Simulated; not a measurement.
# Iron, bcc: revPBE0 at the revPBE geometry, part 2 of 2

Aim: see what exact exchange does to the levels, and what it costs. Spin polarisation is left out, though the real metal is magnetic, so these are not its levels. The cell comes from an earlier revPBE relaxation. Exact exchange is dear, so the k-mesh is coarse, and revPBE is run on the same mesh for comparison.

Plane waves with PAW, scalar-relativistic. The steps go on from the part before.

### 3 revPBE0 on the coarse mesh

The run with revPBE0.

Input file input.yaml:

```yaml
crystal:
  lattice:
    - [-1.3881999478, 1.3881999478, 1.3881999478]
    - [1.3881999478, -1.3881999478, 1.3881999478]
    - [1.3881999478, 1.3881999478, -1.3881999478]
  atoms:
    - { symbol: Fe, position: [0.0, 0.0, 0.0] }
hamiltonian:
  xc: revpbe0
  pseudopotentials:
    kind: paw
    paw:
      Fe: "pseudopotentials/Fe.paw"
basis:
  ecutwfc: 420
  fft_grid_basis: typed
kpoints:
  mp_grid: { grid: [8, 8, 8], shift: [0, 0, 0] }
magnetization:
  spin_polarized: false
scf:
  occupations: { method: fermi_dirac, width: 0.1 }
```

Standard output:

```text
Warning: RAYON_NUM_THREADS=4 ignored (pool sized by the plan → 4); use --threads N
Engine: dft, x86_64-unknown-linux-gnu
Pseudopotentials: kind: paw
Pseudopotential: Fe, paw, valence charge 16, recommended cutoff 420 eV (normal), <dir>
Functional definition: revPBE0
  parameter a = 0.25
  parameter kappa = 1.245
  parameter beta = 0.06672455060314922
  exchange = (1 - a)*pbe_x(kappa = kappa, mu = beta*pi^2/3) + a*exact_x
  correlation = pbe_c(beta = beta)
Crystal: 1 atoms, lattice volume = 10.701 Å³
Basis set: ecut = 420 eV, 201 PW (Γ)
Bands: 12, of which v1, the nominal top of the filled ones, is band 8 counted from 1 (7 counted from 0)
Symmetry: 48 space group operations
Space group: Im-3m (ITA 229), of the structure as read, at distance tolerance 2.2e-5 Å
k-points: 29 of 512
Non-local potential: Fe, projectors of the file, l = 0: 3, l = 1: 2, l = 2: 3, l = 3: 1
PAW form: soft (Blöchl's): semilocal exchange-correlation on the pseudo side does not see the compensation charge
PAW frozen core: Fe, regenerated for the run's functional, and the local potential with it (the file was generated under x = pbe(κ = 0.804, μ = 0.2195149727645171), c = pbe(β = 0.06672455060314922))
PAW one-centre angular grid: Fe, 590 points (default); XC on 64 Gauss nodes
Initial density: superposition of atomic densities (neutral atoms: chi_scale 0, normalization atom), corrected by the library's trained network
Initial wavefunctions: pseudopotential atomic-orbital guess
Functional: x = revpbe(κ = 1.245, μ = 0.2195149727645171), c = pbe(β = 0.06672455060314922), warm-up for x = 0.75 revpbe(κ = 1.245, μ = 0.2195149727645171) + 0.25 exact, c = pbe(β = 0.06672455060314922)
SCF iter   1: F=—  HF=-4483.437276 eV  |F-HF|=—  |Δ(HF+E_count)|=         —  Δρ=4.34e-3  dr2=9.06e-4  ethr=1.77e-3  ⟨swp⟩=6.3  Hψ=1512  notcnv=0
preconditioner: auto → none  [metal: Δε(μ)=0.042 eV  Ē_g=10.263 eV  σ=0.100 eV  W_gap=0.10  n_scr=0 (ndim 8)  ℏωp=32.1 eV  f_vac=0.000  D(μ)=3.21/eV (n_scr^D=78)]
iter 2 solved again at ethr=2.07e-7 eV; its pass at ethr=5.66e-6 eV (dr2=3.31e-5 eV) is discarded
SCF iter   2: F=—  HF=-4483.437107 eV  |F-HF|=—  |Δ(HF+E_count)|=   1.70e-4  Δρ=1.32e-3  dr2=3.32e-5  ethr=2.07e-7  ⟨swp⟩=3.4  Hψ=1481  notcnv=0
SCF iter   3: F=—  HF=-4483.437106 eV  |F-HF|=—  |Δ(HF+E_count)|=   6.13e-7  Δρ=4.62e-4  dr2=3.43e-6  ethr=2.07e-7  ⟨swp⟩=2.9  Hψ=677  notcnv=0
SCF iter   4: F=—  HF=-4483.437109 eV  |F-HF|=—  |Δ(HF+E_count)|=   3.21e-6  Δρ=5.56e-5  dr2=1.39e-7  ethr=2.14e-8  ⟨swp⟩=3.3  Hψ=787  notcnv=0
SCF iter   5: F=—  HF=-4483.437109 eV  |F-HF|=—  |Δ(HF+E_count)|=   5.67e-8  Δρ=5.06e-6  dr2=1.95e-9  ethr=8.70e-10  ⟨swp⟩=3.3  Hψ=803  notcnv=0
SCF iter   6: F=-4483.437109 eV  HF=-4483.437109 eV  |F-HF|=1.82e-12  |Δ(HF+E_count)|=  6.64e-11  Δρ=7.57e-7  dr2=2.14e-11  ethr=1.22e-11  ⟨swp⟩=3.8  Hψ=885  notcnv=0
SCF 1 converged in 6 iterations: F = -4483.437109 eV  dr2 = 2.14e-11
Initial density: handed on by an earlier stage of this run
Initial wavefunctions: those handed on with the density
Functional: x = 0.75 revpbe(κ = 1.245, μ = 0.2195149727645171) + 0.25 exact, c = pbe(β = 0.06672455060314922)
Frozen-core exchange: fock
iter 1 solved again at ethr=2.00e-4 eV; its pass at ethr=1.00e-1 eV (dr2=3.19e-2 eV) is discarded
SCF iter   1: F=—  HF=-4479.290443 eV  |F-HF|=—  |Δ(HF+E_count)|=         —  Δρ=2.56e-2  dr2=4.97e-2  ethr=2.00e-4  ⟨swp⟩=3.0  Hψ=1474  notcnv=0
preconditioner: auto → none  [metal: Δε(μ)=0.167 eV  Ē_g=12.557 eV  σ=0.100 eV  W_gap=0.35  n_scr=0 (ndim 8)  ℏωp=32.1 eV  f_vac=0.000  D(μ)=1.06/eV (n_scr^D=12)]
SCF iter   2: F=—  HF=-4479.281709 eV  |F-HF|=—  |Δ(HF+E_count)|=   8.73e-3  Δρ=2.26e-2  dr2=4.14e-2  ethr=2.00e-4  ⟨swp⟩=3.6  Hψ=1053  notcnv=0
SCF iter   3: F=—  HF=-4479.273459 eV  |F-HF|=—  |Δ(HF+E_count)|=   8.25e-3  Δρ=3.72e-3  dr2=9.69e-3  ethr=2.00e-4  ⟨swp⟩=3.0  Hψ=785  notcnv=0
SCF iter   4: F=—  HF=-4479.273296 eV  |F-HF|=—  |Δ(HF+E_count)|=   1.63e-4  Δρ=3.83e-4  dr2=1.06e-5  ethr=2.50e-6  ⟨swp⟩=3.6  Hψ=751  notcnv=0
SCF iter   5: F=—  HF=-4479.273295 eV  |F-HF|=—  |Δ(HF+E_count)|=   1.43e-6  Δρ=2.07e-4  dr2=3.18e-6  ethr=6.62e-8  ⟨swp⟩=3.9  Hψ=802  notcnv=0
SCF iter   6: F=—  HF=-4479.273294 eV  |F-HF|=—  |Δ(HF+E_count)|=   5.77e-7  Δρ=5.86e-5  dr2=2.01e-7  ethr=1.99e-8  ⟨swp⟩=3.0  Hψ=711  notcnv=0
SCF iter   7: F=-4479.273294 eV  HF=-4479.273294 eV  |F-HF|=8.48e-9  |Δ(HF+E_count)|=   5.87e-8  Δρ=1.29e-5  dr2=1.08e-8  ethr=1.26e-9  ⟨swp⟩=3.1  Hψ=866  notcnv=0
SCF 2 converged in 7 iterations: F = -4479.273294 eV  dr2 = 1.08e-8
hybrid outer 1: dexx = +2.684e-2 eV, tail = 2.49e-2 eV
Frozen-core exchange: fock
SCF iter   1: F=—  HF=-4479.307120 eV  |F-HF|=—  |Δ(HF+E_count)|=         —  Δρ=5.15e-3  dr2=6.10e-3  ethr=7.78e-4  ⟨swp⟩=2.0  Hψ=696  notcnv=0
preconditioner: auto → none  [metal: Δε(μ)=0.096 eV  Ē_g=12.556 eV  σ=0.100 eV  W_gap=0.23  n_scr=0 (ndim 8)  ℏωp=32.1 eV  f_vac=0.000  D(μ)=0.83/eV (n_scr^D=12)]
SCF iter   2: F=—  HF=-4479.306839 eV  |F-HF|=—  |Δ(HF+E_count)|=   2.80e-4  Δρ=1.77e-3  dr2=5.15e-3  ethr=3.62e-6  ⟨swp⟩=3.0  Hψ=671  notcnv=0
iter 3 solved again at ethr=2.61e-8 eV; its pass at ethr=5.36e-7 eV (dr2=4.18e-6 eV) is discarded
SCF iter   3: F=—  HF=-4479.306806 eV  |F-HF|=—  |Δ(HF+E_count)|=   3.29e-5  Δρ=2.65e-4  dr2=4.71e-6  ethr=2.61e-8  ⟨swp⟩=3.0  Hψ=1317  notcnv=0  defer=1
SCF iter   4: F=—  HF=-4479.306805 eV  |F-HF|=—  |Δ(HF+E_count)|=   1.22e-6  Δρ=4.08e-5  dr2=1.07e-7  ethr=2.61e-8  ⟨swp⟩=2.0  Hψ=603  notcnv=0
SCF iter   5: F=-4479.306805 eV  HF=-4479.306805 eV  |F-HF|=2.81e-9  |Δ(HF+E_count)|=   1.29e-8  Δρ=5.75e-6  dr2=1.82e-9  ethr=6.71e-10  ⟨swp⟩=3.3  Hψ=854  notcnv=0
SCF 3 converged in 5 iterations: F = -4479.306805 eV  dr2 = 1.82e-9
hybrid outer 2: dexx = +4.390e-3 eV, tail = 1.23e-2 eV, Δε = 2.83e-1 eV (about 3.52e-1 eV left of the loop's levels)
Frozen-core exchange: fock
SCF iter   1: F=—  HF=-4479.315415 eV  |F-HF|=—  |Δ(HF+E_count)|=         —  Δρ=3.81e-3  dr2=3.23e-3  ethr=3.84e-4  ⟨swp⟩=2.0  Hψ=696  notcnv=0
preconditioner: auto → none  [metal: Δε(μ)=0.081 eV  Ē_g=12.567 eV  σ=0.100 eV  W_gap=0.20  n_scr=0 (ndim 8)  ℏωp=32.1 eV  f_vac=0.000  D(μ)=0.71/eV (n_scr^D=12)]
SCF iter   2: F=—  HF=-4479.315276 eV  |F-HF|=—  |Δ(HF+E_count)|=   1.39e-4  Δρ=1.02e-3  dr2=2.88e-3  ethr=1.36e-6  ⟨swp⟩=2.3  Hψ=619  notcnv=0
iter 3 solved again at ethr=1.42e-9 eV; its pass at ethr=2.00e-7 eV (dr2=2.27e-7 eV) is discarded
SCF iter   3: F=—  HF=-4479.315264 eV  |F-HF|=—  |Δ(HF+E_count)|=   1.22e-5  Δρ=7.76e-5  dr2=1.52e-7  ethr=1.42e-9  ⟨swp⟩=4.0  Hψ=1702  notcnv=0
eigensolver tolerance schedule: the retry pair's looser diagonalisation over-reported the residual by 0.49 of it (diagonalisation noise at 0.50 of the residual, at the tolerance the schedule requests for it); recorded, not acted on — ethr = c·dr2/N_el stays at c = 1.0e-1
SCF iter   4: F=-4479.315264 eV  HF=-4479.315264 eV  |F-HF|=7.93e-10  |Δ(HF+E_count)|=   5.16e-8  Δρ=8.53e-6  dr2=2.18e-9  ethr=9.49e-10  ⟨swp⟩=3.0  Hψ=676  notcnv=0
SCF 4 converged in 4 iterations: F = -4479.315264 eV  dr2 = 2.18e-9
hybrid outer 3: dexx = +3.651e-3 eV, tail = 3.84e-2 eV, Δε = 1.53e-1 eV (about 2.01e-1 eV left of the loop's levels)
Frozen-core exchange: fock
SCF iter   1: F=—  HF=-4479.321512 eV  |F-HF|=—  |Δ(HF+E_count)|=         —  Δρ=2.97e-3  dr2=3.57e-3  ethr=2.28e-4  ⟨swp⟩=2.1  Hψ=698  notcnv=0
preconditioner: auto → none  [metal: Δε(μ)=0.325 eV  Ē_g=12.499 eV  σ=0.100 eV  W_gap=0.50  n_scr=0 (ndim 8)  ℏωp=32.1 eV  f_vac=0.000  D(μ)=0.70/eV (n_scr^D=12)]
iter 2 solved again at ethr=7.75e-8 eV; its pass at ethr=7.75e-7 eV (dr2=1.24e-5 eV) is discarded
SCF iter   2: F=—  HF=-4479.321426 eV  |F-HF|=—  |Δ(HF+E_count)|=   8.57e-5  Δρ=5.64e-4  dr2=1.26e-5  ethr=7.75e-8  ⟨swp⟩=2.3  Hψ=1236  notcnv=0
SCF iter   3: F=-4479.321422 eV  HF=-4479.321422 eV  |F-HF|=9.30e-9  |Δ(HF+E_count)|=   4.30e-6  Δρ=2.71e-5  dr2=2.64e-8  ethr=7.75e-8  ⟨swp⟩=2.1  Hψ=605  notcnv=0
SCF 5 converged in 3 iterations: F = -4479.321422 eV  dr2 = 2.64e-8
hybrid outer 4: dexx = +2.400e-3 eV, tail = 2.37e-2 eV, Δε = 1.42e-1 eV (about 5.14e-1 eV left of the loop's levels)
Frozen-core exchange: fock
SCF iter   1: F=—  HF=-4479.327113 eV  |F-HF|=—  |Δ(HF+E_count)|=         —  Δρ=3.30e-3  dr2=5.40e-3  ethr=2.31e-4  ⟨swp⟩=2.1  Hψ=698  notcnv=0
preconditioner: auto → none  [insulator: Δε(μ)=0.229 eV  Ē_g=12.536 eV  σ=0.100 eV  W_gap=0.52  n_scr=0 (ndim 8)  ℏωp=32.1 eV  f_vac=0.000  D(μ)=0.61/eV (n_scr^D=12)]
iter 2 solved again at ethr=8.18e-8 eV; its pass at ethr=9.57e-7 eV (dr2=1.31e-5 eV) is discarded
SCF iter   2: F=—  HF=-4479.327006 eV  |F-HF|=—  |Δ(HF+E_count)|=   1.07e-4  Δρ=5.58e-4  dr2=1.31e-5  ethr=8.18e-8  ⟨swp⟩=2.3  Hψ=1225  notcnv=0
SCF iter   3: F=-4479.327002 eV  HF=-4479.327002 eV  |F-HF|=1.94e-8  |Δ(HF+E_count)|=   4.05e-6  Δρ=3.00e-5  dr2=4.47e-8  ethr=8.16e-8  ⟨swp⟩=2.0  Hψ=605  notcnv=0
SCF 6 converged in 3 iterations: F = -4479.327002 eV  dr2 = 4.47e-8
hybrid outer 5: dexx = +4.305e-3 eV, tail = inf eV, Δε = 1.54e-1 eV (about 5.68e-1 eV left of the loop's levels)
Frozen-core exchange: fock
SCF iter   1: F=—  HF=-4479.335020 eV  |F-HF|=—  |Δ(HF+E_count)|=         —  Δρ=2.88e-3  dr2=2.14e-3  ethr=3.68e-4  ⟨swp⟩=2.0  Hψ=697  notcnv=0
preconditioner: auto → none  [insulator: Δε(μ)=0.353 eV  Ē_g=12.542 eV  σ=0.100 eV  W_gap=0.68  n_scr=0 (ndim 8)  ℏωp=32.1 eV  f_vac=0.000  D(μ)=0.49/eV (n_scr^D=0)]
iter 2 solved again at ethr=5.55e-8 eV; its pass at ethr=7.18e-7 eV (dr2=8.88e-6 eV) is discarded
SCF iter   2: F=—  HF=-4479.334939 eV  |F-HF|=—  |Δ(HF+E_count)|=   8.12e-5  Δρ=4.51e-4  dr2=8.70e-6  ethr=5.55e-8  ⟨swp⟩=2.9  Hψ=1264  notcnv=0
SCF iter   3: F=-4479.334936 eV  HF=-4479.334936 eV  |F-HF|=1.90e-8  |Δ(HF+E_count)|=   2.69e-6  Δρ=3.07e-5  dr2=3.33e-8  ethr=5.44e-8  ⟨swp⟩=2.0  Hψ=605  notcnv=0
SCF 7 converged in 3 iterations: F = -4479.334936 eV  dr2 = 3.33e-8
hybrid outer 6: dexx = +2.510e-3 eV, tail = inf eV, Δε = 2.53e-1 eV (about 5.02e1 eV left of the loop's levels)
Frozen-core exchange: fock
SCF iter   1: F=—  HF=-4479.339233 eV  |F-HF|=—  |Δ(HF+E_count)|=         —  Δρ=2.17e-3  dr2=1.89e-3  ethr=1.44e-4  ⟨swp⟩=2.1  Hψ=698  notcnv=0
preconditioner: auto → none  [metal: Δε(μ)=0.181 eV  Ē_g=12.579 eV  σ=0.100 eV  W_gap=0.36  n_scr=0 (ndim 8)  ℏωp=32.1 eV  f_vac=0.000  D(μ)=0.43/eV (n_scr^D=0)]
iter 2 solved again at ethr=2.95e-8 eV; its pass at ethr=4.02e-7 eV (dr2=4.72e-6 eV) is discarded
SCF iter   2: F=—  HF=-4479.339186 eV  |F-HF|=—  |Δ(HF+E_count)|=   4.61e-5  Δρ=3.18e-4  dr2=4.49e-6  ethr=2.95e-8  ⟨swp⟩=3.0  Hψ=1296  notcnv=0
SCF iter   3: F=-4479.339185 eV  HF=-4479.339185 eV  |F-HF|=7.78e-9  |Δ(HF+E_count)|=   1.42e-6  Δρ=2.49e-5  dr2=1.48e-8  ethr=2.80e-8  ⟨swp⟩=2.1  Hψ=606  notcnv=0
SCF 8 converged in 3 iterations: F = -4479.339185 eV  dr2 = 1.48e-8
hybrid outer 7: dexx = +1.629e-3 eV, tail = 5.81e-3 eV, Δε = 1.52e-1 eV (about 3.40e-1 eV left of the loop's levels)
Frozen-core exchange: fock
SCF iter   1: F=—  HF=-4479.342418 eV  |F-HF|=—  |Δ(HF+E_count)|=         —  Δρ=1.70e-3  dr2=1.49e-3  ethr=1.24e-4  ⟨swp⟩=2.1  Hψ=698  notcnv=0
preconditioner: auto → none  [metal: Δε(μ)=0.142 eV  Ē_g=12.578 eV  σ=0.100 eV  W_gap=0.32  n_scr=0 (ndim 8)  ℏωp=32.1 eV  f_vac=0.000  D(μ)=0.34/eV (n_scr^D=0)]
iter 2 solved again at ethr=1.72e-8 eV; its pass at ethr=2.48e-7 eV (dr2=2.75e-6 eV) is discarded
SCF iter   2: F=—  HF=-4479.342389 eV  |F-HF|=—  |Δ(HF+E_count)|=   2.86e-5  Δρ=2.42e-4  dr2=2.62e-6  ethr=1.72e-8  ⟨swp⟩=3.1  Hψ=1301  notcnv=0  defer=1
SCF iter   3: F=-4479.342388 eV  HF=-4479.342388 eV  |F-HF|=5.72e-9  |Δ(HF+E_count)|=   8.28e-7  Δρ=2.39e-5  dr2=1.03e-8  ethr=1.64e-8  ⟨swp⟩=2.1  Hψ=609  notcnv=0
SCF 9 converged in 3 iterations: F = -4479.342388 eV  dr2 = 1.03e-8
hybrid outer 8: dexx = +1.524e-3 eV, tail = 4.49e-2 eV, Δε = 1.54e-1 eV (about 3.45e-1 eV left of the loop's levels)
Frozen-core exchange: fock
SCF iter   1: F=—  HF=-4479.345043 eV  |F-HF|=—  |Δ(HF+E_count)|=         —  Δρ=1.07e-3  dr2=3.22e-4  ethr=1.02e-4  ⟨swp⟩=2.1  Hψ=698  notcnv=0
preconditioner: auto → none  [insulator: Δε(μ)=0.468 eV  Ē_g=12.582 eV  σ=0.100 eV  W_gap=0.81  n_scr=0 (ndim 8)  ℏωp=32.1 eV  f_vac=0.000  D(μ)=0.26/eV (n_scr^D=0)]
SCF iter   2: F=-4479.345931 eV  HF=-4479.345935 eV  |F-HF|=4.31e-6  |Δ(HF+E_count)|=   8.92e-4  Δρ=6.09e-4  dr2=2.36e-5  ethr=9.72e-8  ⟨swp⟩=3.4  Hψ=752  notcnv=0
SCF 10 stopped early in 2 iterations: F = -4479.345931 eV  dr2 = 2.36e-5
hybrid outer 9: dexx = +1.148e-3 eV, tail = 5.75e-2 eV, Δε = 3.58e-1 eV (about 7.65e0 eV left of the loop's levels)
Frozen-core exchange: fock
SCF iter   1: F=—  HF=-4479.345902 eV  |F-HF|=—  |Δ(HF+E_count)|=         —  Δρ=3.13e-4  dr2=8.32e-6  ethr=2.17e-6  ⟨swp⟩=2.3  Hψ=705  notcnv=0
preconditioner: auto → none  [insulator: Δε(μ)=0.452 eV  Ē_g=12.585 eV  σ=0.100 eV  W_gap=0.80  n_scr=0 (ndim 8)  ℏωp=32.1 eV  f_vac=0.000  D(μ)=0.26/eV (n_scr^D=0)]
SCF iter   2: F=—  HF=-4479.345901 eV  |F-HF|=—  |Δ(HF+E_count)|=   8.76e-7  Δρ=9.60e-5  dr2=6.12e-6  ethr=1.55e-8  ⟨swp⟩=3.0  Hψ=664  notcnv=0
SCF iter   3: F=—  HF=-4479.346027 eV  |F-HF|=—  |Δ(HF+E_count)|=   1.26e-4  Δρ=6.99e-5  dr2=5.39e-7  ethr=2.53e-9  ⟨swp⟩=4.0  Hψ=944  notcnv=0
iter 4 solved again at ethr=9.15e-12 eV; its pass at ethr=7.98e-10 eV (dr2=1.46e-9 eV) is discarded
SCF iter   4: F=—  HF=-4479.346026 eV  |F-HF|=—  |Δ(HF+E_count)|=   7.09e-8  Δρ=6.84e-6  dr2=3.97e-7  ethr=9.15e-12  ⟨swp⟩=3.2  Hψ=1525  notcnv=0
eigensolver tolerance schedule: the retry pair's looser diagonalisation over-reported the residual by 0.10 of it (diagonalisation noise at 0.11 of the residual, at the tolerance the schedule requests for it); recorded, not acted on — ethr = c·dr2/N_el stays at c = 1.0e-1
SCF iter   5: F=—  HF=-4479.346028 eV  |F-HF|=—  |Δ(HF+E_count)|=   1.35e-6  Δρ=2.79e-5  dr2=1.05e-7  ethr=8.28e-12  ⟨swp⟩=4.8  Hψ=1195  notcnv=0
SCF iter   6: F=-4479.346028 eV  HF=-4479.346028 eV  |F-HF|=9.09e-13  |Δ(HF+E_count)|=   8.20e-9  Δρ=3.46e-7  dr2=9.09e-8  ethr=8.28e-12  ⟨swp⟩=3.0  Hψ=819  notcnv=0
SCF 11 converged in 6 iterations: F = -4479.346028 eV  dr2 = 9.09e-8
hybrid outer 10: dexx = +1.288e-5 eV, tail = 1.30e-4 eV, Δε = 7.18e-2 eV (about 9.25e-3 eV left of the loop's levels)
Frozen-core exchange: fock
SCF iter   1: F=—  HF=-4479.346028 eV  |F-HF|=—  |Δ(HF+E_count)|=         —  Δρ=1.14e-5  dr2=2.29e-8  ethr=6.43e-9  ⟨swp⟩=2.6  Hψ=714  notcnv=0
preconditioner: auto → none  [insulator: Δε(μ)=0.444 eV  Ē_g=12.586 eV  σ=0.100 eV  W_gap=0.79  n_scr=0 (ndim 8)  ℏωp=32.1 eV  f_vac=0.000  D(μ)=0.26/eV (n_scr^D=0)]
iter 2 solved again at ethr=1.00e-12 eV; its pass at ethr=1.35e-11 eV (dr2=1.02e-11 eV) is discarded
SCF iter   2: F=-4479.346028 eV  HF=-4479.346028 eV  |F-HF|=3.64e-12  |Δ(HF+E_count)|=  1.71e-10  Δρ=7.14e-7  dr2=1.99e-8  ethr=1.00e-12  ⟨swp⟩=2.2  Hψ=1521  notcnv=0
SCF 12 converged in 2 iterations: F = -4479.346028 eV  dr2 = 1.99e-8
hybrid outer 11: dexx = +3.854e-8 eV, tail = 4.78e-8 eV, Δε = 1.12e-3 eV (about 1.08e-3 eV left of the loop's levels)
hybrid SCF converged: 11 outer / 41 inner (+6 warm-up), last move |dexx| = 3.85e-8 eV, tail = 4.78e-8 eV
Stability not checked: this state was not tested for a lower state beside it, because the functional holds exact exchange (a hybrid, or Hartree-Fock), whose exchange loop this test does not read (fock_operator; see scf.lower_state_search)
Free energy (F): -4479.346028 eV
Frozen-core exchange: fock
Harris-Foulkes:  -4479.346028 eV  (|F-HF|=3.64e-12)
Internal energy: -4479.334816 eV  (E = F + TS)
E sigma→0 (E₀):  -4479.340422 eV
Entropy (-TS):   -0.011212 eV (-11.212 meV/atom)
Fermi energy:    19.778953 eV
--- Per-component energies (eV) ---
  E_band       = -245.177180
  E_kinetic    = 354.529925
  E_local      = -1983.732712  (includes V_loc(G=0)·N_el)
  E_nonlocal   = 214.084988
  E_hartree    = 836.020111
  E_xc         = -91.929627
  E_vxc        = -118.182517  (∫ρ·V_xc dr)
  E_exx        = -78.252710  (= α·E_x^exact, valence–valence)
  E_paw        = -1313.861721  (= ΣΔE_a)
  E_vpaw       = -227.412555  (= ΣTr[D̂ρ^β])
  E_aug_tail   = 0.000740  (compensation charges beyond the density's cutoff)
  E_ewald      = -2415.959589
  E_core_change = -0.234221  (= ΣΔE_core)
  E_smearing   = -0.011212  (= −TS)
  E_closure    = 0.000000  (closes the sum)
  Σ components = -4479.346028   (vs F -4479.346028, Δ=0.00e0)
--- Band table (eV; the first three rows and the last of 29) ---
  k-point 0: bands = ["-73.7164", "-37.6779", "-37.6779", "-37.6779", "9.3716", "16.5488", "16.5488", "16.5488", "20.2265", "20.2265", "46.1461"]
  k-point 1: bands = ["-73.6989", "-37.7727", "-37.7085", "-37.6820", "10.1254", "16.3227", "16.5349", "17.0448", "19.4948", "20.3397", "43.4720"]
  k-point 2: bands = ["-73.6570", "-37.9960", "-37.7803", "-37.6901", "12.0151", "15.8004", "16.5984", "18.5392", "19.0314", "20.5981", "38.1041"]
  k-point 28: bands = ["-73.5176", "-38.1191", "-38.1191", "-38.1191", "13.9405", "13.9405", "20.6132", "20.6132", "20.6132", "31.4683", "31.4683"]
  guard bands above this table: 1 of the run's 12 bands, where the rule asks 2: the bands that hold charge and the lowest empty level above them stay in the table. The solve was not asked for them (output.publish_guard_bands: true or output.eigenvalues: true publishes all)
```

Wall time 18 s (4 threads of an x86-64 CPU, shared host); peak memory 0.76 GiB.

### 4 The functionals compared

```csv
functional,gap on the mesh,Fermi energy (eV),SCF cycles,exchange loops,CPU time
revPBE,none (levels filled in part),20.163,6,-,0.32 s
revPBE0,none (levels filled in part),19.779,47,11,11 s
```

### 5 Summary of results

The summary covers parts 1 to 2.

```
                             quantity                         value
                          revPBE: gap  none (levels filled in part)
                         revPBE0: gap  none (levels filled in part)
  revPBE0: SCF cycles, exchange loops                        47, 11
revPBE0: CPU time over that of revPBE                            36
```

Both revPBE and revPBE0 leave levels filled in part. The hybrid took 36 times as much CPU time as revPBE on the same settings. The exchange operator of revPBE0 was renewed in 11 outer loops. The cell taken over is 9 % smaller than the measured one (11.78 Å³/atom, COD), which weighs on all values here. The total energies in the logs cannot be compared from one functional to another.
